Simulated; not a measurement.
The gradient vanishes at this geometry of CH2O (point group C2v).

```xyz
4

C     -0.0065     0.0007     0.0000
O      1.1810    -0.1305    -0.0020
H     -0.6903    -0.8679     0.0057
H     -0.4842     0.9977    -0.0037
```
Charge 0, spin multiplicity 1.

**Question.** A frequency calculation with CAM-B3LYP/def2-TZVP, unrestricted follows. What does it show?

**Answer.** Minimum. Harmonic wavenumbers (cm⁻¹): 1216, 1277, 1542, 1854, 2919, 2981. No other multiplicity that converged ends lower. At this point <S²> = 0.00.
